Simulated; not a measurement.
Input (PBE0/def2-TZVP):

Input:
```yaml
crystal:
  periodic: [false, false, false]
  atoms:
    - {symbol: C, position_ang: [0.00000000, 0.00000000, 0.00000000]}
    - {symbol: H, position_ang: [-0.91735784, -0.13145752, -0.63016769]}
    - {symbol: H, position_ang: [0.19015165, 1.06908770, -0.27718520]}
    - {symbol: H, position_ang: [-0.34859334, -0.62708691, 0.86091956]}
    - {symbol: H, position_ang: [1.07579953, -0.31054327, 0.04643333]}
basis:
  gaussian:
    orbitals: def2-TZVP
hamiltonian:
  xc: {name: PBE0}
total_charge: 1
magnetization: {spin_polarized: true, initial_magnetization: 1}
```

Output:

```
Functional definition: PBE0
integrals: 0.01 GiB planned
356 factors; their error is unknown
mean field: 0.11 GiB planned
mean field evaluation 1: about -1083.0995 eV, gradient 3.6e1 eV
mean field evaluation 2: about -1084.6334 eV, gradient 2.9e1 eV
mean field evaluation 4: about -1088.7944 eV, gradient 7.8e-2 eV
mean field evaluation 8: about -1088.7858 eV, gradient 2.0e-3 eV
mean field -1088.78579113 eV, -40.0121398185 hartree, gradient 1.5e-5 eV, S^2 0.752521; 0 other end points of the search recorded, 0 dependent functions left out
reference -1088.78581015 eV, -40.0121405176 hartree; 5, 4 occupied and 50, 51 virtual orbitals, 356 factors
Total energy: -1088.78581015 eV, -40.0121405176 hartree
```
